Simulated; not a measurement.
A nudged elastic band was laid between two geometries of C$_{2}$H$_{6}$NO (10 atoms, charge 1, multiplicity 1).

Level of theory: RKS PBE0/6-31G*.

```
movable images  : 5
climbing image  : yes
spring          : 5.0 eV/Å²
optimiser       : quadratic models (default)
start path      : IDPP
force threshold : 0.03 eV/Å
iteration limit : 60
end points      : relaxed
```

First end point:

```xyz
10
Properties=species:S:1:pos:R:3
C -0.083 1.179 1.174
O 0.227 0.586 -0.119
C -0.059 -0.632 -0.359
N 0.223 -1.151 -1.517
H -0.564 0.446 1.824
H -0.742 2.023 0.973
H 0.865 1.517 1.591
H -0.541 -1.254 0.397
H 0.001 -2.118 -1.722
H 0.672 -0.598 -2.242
```

Last end point:

```xyz
10
Properties=species:S:1:pos:R:3
C -0.083 1.180 1.173
O 0.226 0.587 -0.120
C -0.059 -0.631 -0.359
N 0.223 -1.151 -1.516
H -0.564 0.446 1.823
H -0.742 2.023 0.973
H 0.865 1.517 1.591
H -0.540 -1.253 0.397
H 0.672 -0.599 -2.242
H 0.002 -2.119 -1.720
```

Problem. What changes between the two ends?

Solution. No bond is made or broken. The dihedral O2–C3–N4–H10 goes from 0 to -180°. The two ends are copies of one structure, up to a mirror image or an exchange of like atoms.

Problem. What energy profile does the band end with?

Solution. The run converged. The highest image is number 3 of 0 to 6, 155.3 kJ/mol above the ends, which have the same energy within 2 meV. A vibrational analysis at the climbing image gives one clearly imaginary mode, 915i cm⁻¹: a first-order saddle point. Limits of this set-up: the dipole of an ion depends on the origin.

```json
{"image": "0", "path coordinate (Å)": "0.00", "energy (kJ/mol)": "0.0", "dihedral O2–C3–N4–H10 (°)": "0"}
{"image": "1", "path coordinate (Å)": "0.72", "energy (kJ/mol)": "4.3", "dihedral O2–C3–N4–H10 (°)": "5"}
{"image": "2", "path coordinate (Å)": "1.43", "energy (kJ/mol)": "80.0", "dihedral O2–C3–N4–H10 (°)": "27"}
{"image": "3", "path coordinate (Å)": "2.15", "energy (kJ/mol)": "155.3", "dihedral O2–C3–N4–H10 (°)": "62"}
{"image": "4", "path coordinate (Å)": "2.85", "energy (kJ/mol)": "82.4", "dihedral O2–C3–N4–H10 (°)": "114"}
{"image": "5", "path coordinate (Å)": "3.55", "energy (kJ/mol)": "5.6", "dihedral O2–C3–N4–H10 (°)": "166"}
{"image": "6", "path coordinate (Å)": "4.25", "energy (kJ/mol)": "0.0", "dihedral O2–C3–N4–H10 (°)": "-180"}
```

Problem. What is the geometry of the highest image?

Solution. 
```xyz
10
Properties=species:S:1:pos:R:3
C -0.246 1.206 1.086
O 0.042 0.508 -0.172
C 0.055 -0.745 -0.252
N 0.322 -1.395 -1.421
H -0.427 0.483 1.883
H -1.120 1.823 0.881
H 0.630 1.825 1.281
H -0.157 -1.323 0.656
H -0.357 -1.188 -2.157
H 1.257 -1.194 -1.785
```

Problem. What are the harmonic wavenumbers there?

Solution. 915i, 158, 246, 328, 567, 705, 903, 950, 1174, 1182, 1227, 1314, 1432, 1461, 1479, 1511, 1596, 1668, 3119, 3156, 3242, 3251, 3476, 3554 cm⁻¹.

The run took 4.8 min on 1 thread of Arm Neoverse N1, on a shared host, peak memory 0.13 GiB.
